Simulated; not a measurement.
Ideal-gas functions of FH4NSi, SMILES `N[SiH2]F` at 298.15 K and 1 bar, from a frequency run at PBE0-D4/def2-TZVP.

Molar mass 65.12 g/mol, point group Cs (symmetry number 1), electronic degeneracy 1, moments of inertia 21.262, 74.053, 86.305 u Å². Harmonic wavenumbers (cm⁻¹, unscaled): 266, 295, 381, 561, 801, 829, 899, 904, 941, 963, 1585, 2256, 2262, 3616, 3711.

Use S(trans) = R[1.5 ln M + 2.5 ln T − 1.1517]; rotational temperatures θ = 24.2544 K / I; S(rot) = R[ln(√π/σ · √(T³/θAθBθC)) + 1.5]; for each mode x = 1.438777 ν̃/T, S = R[x/(eˣ − 1) − ln(1 − e⁻ˣ)] and H = RT x/(eˣ − 1); 1 cm⁻¹ = 0.0119627 kJ/mol; R = 8.31446 J/(mol·K).

Q: By hand: the entropy, in J/(mol·K).

A: Translation 160.9. Rotation: θ = 1.1407, 0.3275, 0.281 K, giving 97.7. Vibration, mode by mode: 6.79, 6.05, 4.33, 2.18, 0.86, 0.77, 0.59, 0.58, 0.50, 0.45, 0.03, 0.00, 0.00, 0.00, 0.00, in all 23.1. Electronic 0.0. Sum 281.7 J/(mol·K).

Q: By hand: H − E and G − E in kJ/mol, counted from the electronic energy.

A: Zero-point energy ½ × 20270 × 0.0119627 = 121.2; thermal vibration 4.6; translation, rotation and pV give 4 RT = 9.9. H − E = 135.7 kJ/mol, and G − E = 135.7 − 298.15 × 281.7/1000 = 51.7 kJ/mol.

Vibration gives 8 % of the entropy. The sum counts one conformer and one mirror image; others add a mixing term.

Wall-clock times of runs on this molecule (7 atoms): PBE0-D4/def2-TZVP relaxation, 12 s; PBE0-D4/def2-TZVP vibrational analysis, 43 s. They ran on 2 threads (processor not recorded). The program was a development build.
